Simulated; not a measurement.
**C6H12 (trans-4-Methyl-2-pentene): PBE/6-31G(d) (spherical functions)**

What is the vertical singlet–triplet gap of C6H12 (trans-4-Methyl-2-pentene) at PBE/6-31G* (spherical functions)? 

Program for the calculation: unnamed code.

32 further runs of the same task are left out: 32 set aside as unsound or not needed. Runs told in other sessions of the task aren't counted.

### 1 The structure to begin with

C6H12: 18 atoms, total charge 0, spin state singlet. SMILES: `C/C=C/C(C)C`. The coordinates come from a PBE0-D4/def2-TZVP relaxation. This is one conformer, not always the lowest.

Some bond lengths: C1–C2 1.491 Å, C2–C3 1.327 Å, C3–C4 1.499 Å, C4–C5 1.528 Å, C4–C6 1.519 Å, C1–H7 1.092 Å, C1–H8 1.095 Å, C1–H9 1.095 Å, C2–H10 1.088 Å, C3–H11 1.091 Å, C4–H12 1.100 Å, C5–H13 1.094 Å, C5–H14 1.093 Å, C5–H15 1.093 Å, C6–H16 1.094 Å, C6–H17 1.092 Å. Some angles: C1–C2–C3 124.7°, C2–C3–C4 127.2°, C3–C4–C5 109.9°, C3–C4–C6 114.1°, C5–C4–C6 110.9°, C1–C2–H10 116.1°, C3–C2–H10 119.3°, C2–C1–H7 111.4°, C2–C1–H8 111.2°, C2–C1–H9 111.2°.

### 2 A single-point energy at PBE/6-31G(d) (spherical functions)

File in.yaml:

```yaml
crystal:
  periodic: [false, false, false]
  atoms:
    - {symbol: C, position_ang: [2.785440, 0.501100, 0.222770]}
    - {symbol: C, position_ang: [1.308970, 0.439220, 0.419050]}
    - {symbol: C, position_ang: [0.517780, -0.494560, -0.094780]}
    - {symbol: C, position_ang: [-0.970030, -0.603140, 0.053180]}
    - {symbol: C, position_ang: [-1.629650, -0.629450, -1.324850]}
    - {symbol: C, position_ang: [-1.585360, 0.474150, 0.929120]}
    - {symbol: H, position_ang: [3.139790, -0.320800, -0.402710]}
    - {symbol: H, position_ang: [3.082790, 1.442200, -0.251160]}
    - {symbol: H, position_ang: [3.314760, 0.453270, 1.180020]}
    - {symbol: H, position_ang: [0.874440, 1.225910, 1.031910]}
    - {symbol: H, position_ang: [0.973950, -1.272670, -0.708240]}
    - {symbol: H, position_ang: [-1.172020, -1.576050, 0.524800]}
    - {symbol: H, position_ang: [-1.479630, 0.324340, -1.838490]}
    - {symbol: H, position_ang: [-1.206980, -1.416970, -1.953750]}
    - {symbol: H, position_ang: [-2.705220, -0.805250, -1.241050]}
    - {symbol: H, position_ang: [-1.428260, 1.467260, 0.498050]}
    - {symbol: H, position_ang: [-1.157830, 0.471030, 1.934370]}
    - {symbol: H, position_ang: [-2.662960, 0.320400, 1.021780]}
basis:
  gaussian:
    orbitals: 6-31G_st_-spherical.json
hamiltonian:
  xc: {name: PBE}
accuracy: high
output:
  orbitals: {seedname: orbitals}
```

The basis set 6-31G* is read from a file made from the Basis Set Exchange's data (not shown).

Command:

```bash
$ dft run in.yaml --threads 1 --pin off --max-ram 3480MiB --events-out events.jsonl --progress --plain --runs-dir runs
```

Standard output:

```text
Warning: RAYON_NUM_THREADS=1 ignored (pool sized by the plan → 1); use --threads N
Functional definition: PBE
  name "PBE"
  parameter kappa = 0.804
  parameter beta = 0.06672455060314922
  exchange = pbe_x(kappa = kappa, mu = beta*pi^2/3)
  correlation = pbe_c(beta = beta)
2820 factors; integrals over basis functions are off by at most 1.6e-8 eV
mean field evaluation 1: about -6393.8445 eV, gradient 7.5e1 eV
mean field evaluation 2: about -6379.7505 eV, gradient 1.0e2 eV
mean field evaluation 4: about -6408.0836 eV, gradient 7.1e0 eV
mean field evaluation 8: about -6408.1878 eV, gradient 1.4e-1 eV
mean field evaluation 16: about -6408.1879 eV, gradient 1.4e-5 eV
mean field -6408.18787350 eV, -235.4965607255 hartree, gradient 1.7e-8 eV, S^2 0.000000; 0 other end points of the search recorded, 0 dependent functions left out
reference -6408.18787647 eV, -235.4965608344 hartree; 24, 24 occupied and 84, 84 virtual orbitals, 2820 factors
Total energy: -6408.18787647 eV, -235.4965608344 hartree
```

Wall time 6.6 s (1 thread of Intel Xeon 6975P-C (Granite Rapids), shared host); peak memory 0.38 GiB.

### 3 The triplet, same level

File in.yaml:

```yaml
crystal:
  periodic: [false, false, false]
  atoms:
    - symbol: C
      position_ang: [2.785440, 0.501100, 0.222770]
    - symbol: C
      position_ang: [1.308970, 0.439220, 0.419050]
    - symbol: C
      position_ang: [0.517780, -0.494560, -0.094780]
    - symbol: C
      position_ang: [-0.970030, -0.603140, 0.053180]
    - symbol: C
      position_ang: [-1.629650, -0.629450, -1.324850]
    - symbol: C
      position_ang: [-1.585360, 0.474150, 0.929120]
    - symbol: H
      position_ang: [3.139790, -0.320800, -0.402710]
    - symbol: H
      position_ang: [3.082790, 1.442200, -0.251160]
    - symbol: H
      position_ang: [3.314760, 0.453270, 1.180020]
    - symbol: H
      position_ang: [0.874440, 1.225910, 1.031910]
    - symbol: H
      position_ang: [0.973950, -1.272670, -0.708240]
    - symbol: H
      position_ang: [-1.172020, -1.576050, 0.524800]
    - symbol: H
      position_ang: [-1.479630, 0.324340, -1.838490]
    - symbol: H
      position_ang: [-1.206980, -1.416970, -1.953750]
    - symbol: H
      position_ang: [-2.705220, -0.805250, -1.241050]
    - symbol: H
      position_ang: [-1.428260, 1.467260, 0.498050]
    - symbol: H
      position_ang: [-1.157830, 0.471030, 1.934370]
    - symbol: H
      position_ang: [-2.662960, 0.320400, 1.021780]
basis:
  gaussian:
    orbitals: 6-31G_st_-spherical.json
output: {orbitals: {seedname: orbitals}}
accuracy: high
magnetization:
  spin_polarized: true
  initial_magnetization: 2
hamiltonian:
  xc: pbe
```

The basis set 6-31G* is read from a file made from the Basis Set Exchange's data (not shown).

Command:

```bash
$ dft run in.yaml --threads 1 --pin off --max-ram 3480MiB --events-out events.jsonl --progress --plain --runs-dir runs
```

Standard output:

```text
Warning: RAYON_NUM_THREADS=1 ignored (pool sized by the plan → 1); use --threads N
Functional definition: PBE
  name "PBE"
  parameter kappa = 0.804
  parameter beta = 0.06672455060314922
  exchange = pbe_x(kappa = kappa, mu = beta*pi^2/3)
  correlation = pbe_c(beta = beta)
2820 factors; integrals over basis functions are off by at most 1.6e-8 eV
mean field evaluation 1: about -6389.2987 eV, gradient 5.2e1 eV
mean field evaluation 2: about -6373.0184 eV, gradient 7.4e1 eV
mean field evaluation 4: about -6403.5334 eV, gradient 4.9e0 eV
mean field evaluation 8: about -6403.6269 eV, gradient 1.1e-1 eV
mean field evaluation 16: about -6403.6270 eV, gradient 5.9e-5 eV
mean field -6403.62697584 eV, -235.3289508280 hartree, gradient 3.6e-8 eV, S^2 2.005925; 0 other end points of the search recorded, 0 dependent functions left out
reference -6403.62697886 eV, -235.3289509388 hartree; 25, 23 occupied and 83, 85 virtual orbitals, 2820 factors
Total energy: -6403.62697886 eV, -235.3289509388 hartree
```

It took 11 s on 1 thread of Intel Xeon 6975P-C (Granite Rapids), shared host; peak memory 0.47 GiB.

### 4 Results

Level: PBE/6-31G* (spherical functions).

| quantity | value |
| --- | --- |
| singlet: total energy | -235.49656 Eh |
| singlet: HOMO energy | -5.47 eV |
| singlet: LUMO energy | 0.18 eV |
| singlet: HOMO–LUMO gap | 5.65 eV |
| triplet: total energy | -235.32895 Eh |
| triplet: HOMO energy (highest over α and β) | -0.94 eV |
| triplet: ⟨S²⟩ | 2.006 |
| vertical energy of the triplet above the singlet | 4.561 eV |

**Reading.** At this shape the triplet lies 4.56 eV (440 kJ/mol) above the singlet.
